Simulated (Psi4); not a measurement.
# B2PLYP/def2-TZVPPD (density fitting for correlation) run of NH3 (ammonia)

Aim: the vertical singlet–triplet gap of NH3 (ammonia) at B2PLYP/def2-TZVPPD (density fitting for correlation), from 2 runs. 

Program for the calculation: Psi4 1.11.

## 1. Starting point

NH3 has 4 atoms, charge 0, and is taken as a singlet. As SMILES, `N`. The shape is that of a PBE0-D4/def2-TZVP optimisation.

Bond lengths: N1–H2 1.013 Å, N1–H3 1.013 Å, N1–H4 1.013 Å. Angles: H2–N1–H3 107.1°, H2–N1–H4 107.1°, H3–N1–H4 107.1°.

## 2. A single-point energy at B2PLYP/def2-TZVPPD (density fitting for correlation)

h3n.xyz reads:

```xyz
4
H3N
N     -0.069910     0.249470     0.110930
H      0.490470    -0.301820     0.749180
H     -0.887480    -0.301940    -0.118910
H      0.466920     0.354280    -0.741200
```

run_ase.py reads:

```python
import numpy as np
from ase.calculators.psi4 import Psi4
from ase.io import read

mol = read('h3n.xyz')
calc = Psi4(atoms=mol, method='b2plyp', basis='def2-TZVPPD', memory='2200MB', num_threads=1, charge=0, multiplicity=1, label='calc', reference='rks')
calc.psi4.set_options({'puream': True, 'e_convergence': 1e-09, 'd_convergence': 1e-08, 'scf_type': 'pk', 'dft_radial_points': 99, 'dft_spherical_points': 590, 'num_frozen_docc': 1})
mol.calc = calc

print(f'energy: {mol.get_potential_energy():.6f} eV')
```

Launch:

```bash
$ python run_ase.py
```

calc.dat:

```text
[...]
  Running in c1 symmetry.
[...]
  Nuclear repulsion =   11.949539011427511
[...]
  Multiplicity = 1
[...]
  Nalpha       = 5
  Nbeta        = 5
[...]
    Number of basis functions: 88
[...]
   @RKS iter   1:   -56.29877454263662   -3.07062e-01   7.17257e-03 DIIS/ADIIS
[...]
   @RKS iter   9:   -56.46223927820065   -3.11218e-12   2.27668e-09 DIIS
[...]
    Orbital Energies [Eh]
    ---------------------
    Doubly Occupied:
       1A    -14.816947     2A     -0.974534     3A     -0.534164
       4A     -0.534160     5A     -0.337621
[...]
  @RKS Final Energy:   -56.46223927820065
   => Energetics <=
    Nuclear Repulsion Energy =             11.9495390114275111
    One-Electron Energy =                 -99.6642819215191764
    Two-Electron Energy =                  35.0969827830285794
    DFT Exchange-Correlation Energy =      -3.8444791511375538
    Empirical Dispersion Energy =           0.0000000000000000
    VV10 Nonlocal Energy =                  0.0000000000000000
    Total Energy =                        -56.4622392782006486
[...]
 Multipole Moments:
 ------------------------------------------------------------------------------------
     Multipole            Electronic (a.u.)      Nuclear  (a.u.)        Total (a.u.)
 ------------------------------------------------------------------------------------
 L = 1.  Multiply by 2.5417464519 to convert [e a0] to [Debye]
 Dipole X            :         -0.0646334            0.2156503            0.1510169
 Dipole Y            :          0.2306250           -0.7695439           -0.5389189
 Dipole Z            :          0.1025503           -0.3421840           -0.2396337
 Magnitude           :                                                    0.6088218
[...]
```

Standard output:

```text
energy: -1538.492901 eV
```

It took 18 s on 1 thread of Intel Xeon at 2.50GHz (Skylake/Cascade Lake), shared host; peak memory 0.92 GiB.

## 3. The triplet, same level

run.py reads:

```python
import numpy as np
from ase.calculators.psi4 import Psi4
from ase import Atoms

a = Atoms(['N', 'H', 'H', 'H'], positions=[
    [-0.069910, 0.249470, 0.110930],
    [0.490470, -0.301820, 0.749180],
    [-0.887480, -0.301940, -0.118910],
    [0.466920, 0.354280, -0.741200],
])
calc = Psi4(atoms=a, method='b2plyp', basis='def2-TZVPPD', memory='2200MB', num_threads=1, charge=0, multiplicity=3, label='h3n', reference='uks')
calc.psi4.set_options({'puream': True, 'e_convergence': 1e-09, 'd_convergence': 1e-08, 'scf_type': 'pk', 'dft_radial_points': 99, 'dft_spherical_points': 590, 'num_frozen_docc': 1, 'maxiter': 100})
a.calc = calc

print(f'energy: {a.get_potential_energy():.6f} eV')
```

Launch:

```bash
$ python run.py
```

h3n.dat:

```text
[...]
  Running in c1 symmetry.
[...]
  Nuclear repulsion =   11.949539011427511
[...]
  Multiplicity = 3
[...]
  Nalpha       = 6
  Nbeta        = 4
[...]
    Number of basis functions: 88
[...]
   @UKS iter   1:   -56.20534821091753   -2.13636e-01   3.26372e-03 DIIS/ADIIS
[...]
   @UKS iter  10:   -56.24089172499460   -1.92841e-11   3.78148e-09 DIIS
[...]
   @S^2 Observed:                2.003342403E+00
[...]
    Orbital Energies [Eh]
    ---------------------
    Alpha Occupied:
       1A    -15.024894     2A     -1.168063     3A     -0.690804
       4A     -0.690799     5A     -0.597403     6A     -0.117945
    Alpha Virtual:
       7A      0.052019     8A      0.052021     9A      0.089295
      10A      0.125790    11A      0.125791    12A      0.157592
      13A      0.167730    14A      0.167731    15A      0.230195
      16A      0.281395    17A      0.281396    18A      0.298966
      19A      0.355937    20A      0.355938    21A      0.387647
      22A      0.432905    23A      0.432905    24A      0.532863
      25A      0.566335    26A      0.612250    27A      0.612254
[...]
  @UKS Final Energy:   -56.24089172499460
   => Energetics <=
    Nuclear Repulsion Energy =             11.9495390114275111
    One-Electron Energy =                 -97.9823346574597736
    Two-Electron Energy =                  33.5633241354974956
    DFT Exchange-Correlation Energy =      -3.7714202144598330
    Empirical Dispersion Energy =           0.0000000000000000
    VV10 Nonlocal Energy =                  0.0000000000000000
    Total Energy =                        -56.2408917249946043
[...]
 Multipole Moments:
 ------------------------------------------------------------------------------------
     Multipole            Electronic (a.u.)      Nuclear  (a.u.)        Total (a.u.)
 ------------------------------------------------------------------------------------
 L = 1.  Multiply by 2.5417464519 to convert [e a0] to [Debye]
 Dipole X            :         -0.2779362            0.2156503           -0.0622860
 Dipole Y            :          0.9917861           -0.7695439            0.2222423
 Dipole Z            :          0.4409994           -0.3421840            0.0988154
 Magnitude           :                                                    0.2510690
[...]
```

The script printed:

```text
energy: -1532.106103 eV
```

Run time: 27 s. Hardware: 1 thread of Intel Xeon at 2.50GHz (Skylake/Cascade Lake), shared host; peak memory 0.92 GiB.

## 4. Outcome

At B2PLYP/def2-TZVPPD (density fitting for correlation), 1 core orbital frozen:

```
                                                         quantity         value
                                            singlet: total energy  -56.53857 Eh
                       singlet: HOMO energy (SCF part's orbitals)      -9.19 eV
                       singlet: LUMO energy (SCF part's orbitals)       0.94 eV
                     singlet: HOMO–LUMO gap (SCF part's orbitals)      10.12 eV
                                            triplet: total energy  -56.30386 Eh
triplet: HOMO energy (SCF part's orbitals) (highest over α and β)      -3.21 eV
                                                    triplet: ⟨S²⟩         2.003
                 vertical energy of the triplet above the singlet      6.387 eV
```

What this shows: At this shape the triplet lies 6.39 eV (616 kJ/mol) above the singlet.
